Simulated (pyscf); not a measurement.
One four-centre exchange on the singlet surface with elements of a group swapped. ωB97M-D3(BJ)/def2-TZVP, kcal/mol, from the separated reactants. PySCF, gas phase, ωB97X-D3(BJ)/def2-SVP geometries.

```json
[
 {"step": "H₂N–SiH₂–NH₂ + HCl -> H₂N–SiH(NH₂)–Cl + H₂", "barrier": "23.1", "reaction energy": "-24.3", "imaginary mode (i cm⁻¹)": "696"},
 {"step": "H₂N–SiH₂–NH₂ + HI -> H₂N–SiH(NH₂)–I + H₂", "barrier": "(withheld)", "reaction energy": "(withheld)", "imaginary mode (i cm⁻¹)": "461"}
]
```

Question: What belongs in the gaps?

Answer: 
- H₂N–SiH₂–NH₂ + HI -> H₂N–SiH(NH₂)–I + H₂, barrier: 21.1
- H₂N–SiH₂–NH₂ + HI -> H₂N–SiH(NH₂)–I + H₂, reaction energy: -18.8

Each row is the saddle that its search found. Elements past Kr carry the def2 core potentials, without spin-orbit coupling.
